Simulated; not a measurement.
The input (input.yaml):

```yaml
crystal:
  periodic: [false, false, false]
  atoms:
    - { symbol: C, position_ang: [0.548, -0.6741, -1.1609] }
    - { symbol: C, position_ang: [0.5856, -0.7632, 0.1534] }
    - { symbol: O, position_ang: [-0.0587, 0.0025, 1.1466] }
    - { symbol: C, position_ang: [-0.7861, 1.0659, 0.9192] }
    - { symbol: O, position_ang: [-1.221, 1.5197, -0.1602] }
    - { symbol: H, position_ang: [-0.101, 0.1495, -1.6559] }
    - { symbol: H, position_ang: [1.0699, -1.3028, -1.8212] }
    - { symbol: H, position_ang: [1.2316, -1.5103, 0.6203] }
    - { symbol: H, position_ang: [-1.1797, 1.4664, 1.9416] }
basis:
  gaussian: { orbitals: def2-SVP }
hamiltonian:
  xc: pbe0
  dispersion: d4
relax:
  f_tol: 0.015
  max_steps: 40
```

Command:

```bash
$ dft run input.yaml --threads 1 --pin off --max-ram 2048MiB --backend cpu --events-out ev --progress --plain --runs-dir out
```

Hardware: 1 thread of Arm Neoverse V1 (shared host).

Question: Roughly how long does this run take, and how much memory?

Answer: 35 s, with a peak of 0.17 GiB, for 9 ionic steps.
